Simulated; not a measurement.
Basis-set extrapolation for CH3NOS (`N=C(O)S`) (PBE0-D4/def2-TZVP geometry, frozen core, the Gaussian-basis code of the program). Multiplicity 1, RHF reference.

|  | def2-TZVPP | def2-QZVPP |
| --- | --- | --- |
| HF | -566.533068 | -566.552088 |
| MP2 correlation | -0.774688 | -0.834665 |
| CCSD(T) correlation | -0.834132 | not run |

Energies in hartree. Use E(X) = E(∞) + A·exp(−7.88·√X) for Hartree–Fock and E(X) = E(∞) + B·X^(−2.97) for correlation, with X = 3 and 4, and add CCSD(T) minus MP2 of the smaller set to the MP2 limit.

Q: What is the CCSD(T) energy at the basis-set limit?

A: HF limit: -566.552088 + (-0.019020) × 0.13774 = -566.55471. MP2 limit: -0.834665 + (-0.059977) × 0.74074 = -0.87909. Higher-order term: -0.834132 − (-0.774688) = -0.05944. Total: -567.49324 hartree, 3.43 eV below CCSD(T)/def2-TZVPP.

Wall-clock times of runs on this molecule (7 atoms): PBE0-D4/def2-TZVPP single point, 2.5 s; PBE0-D4/def2-TZVP vibrational analysis, 88 s. They ran on 2 threads of AMD EPYC 7R43. The hosts were shared, and the program was a development build.
